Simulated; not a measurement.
TePb (rock salt, Fm-3m), PBE in a plane-wave PAW code, all energies at zero smearing, with the estimated change up to a 700 eV cutoff added, with one set of potentials and settings (totals compare only within such a set). Cell of 2 atoms (1 Pb, 1 Te): -18887.189 eV.

```
element              reference phase  E (eV/atom)
-------  ---------------------------  -----------
Pb        Fm-3m, 1 atoms in the cell  -11906.4191
Te       P3_221, 3 atoms in the cell   -6979.9590
```

Formation energy per atom, worked out: (-18887.189 − 1×(-11906.4191) − 1×(-6979.9590))/2 = -0.405 eV/atom (-39 kJ per mol of atoms), at 0 K, without zero-point energy or fitted corrections.

Measured, for comparison: ΔH_f (eV/atom) -0.37 [room temperature; 298 K; as given in CRC Handbook of Chemistry and Physics, Standard Thermodynamic Properties of Chemical Substances] against -0.41. The calculation is for a static lattice.

Symmetry was held in the PBE relaxation. The volume moved by -18 % from the start of the relaxation. The references are the lowest solids computed at this level, not always the standard phases. Scalar-relativistic: spin–orbit coupling is off unless named, which matters more the heavier the elements.

Potentials: the later of the program's two PAW sets.
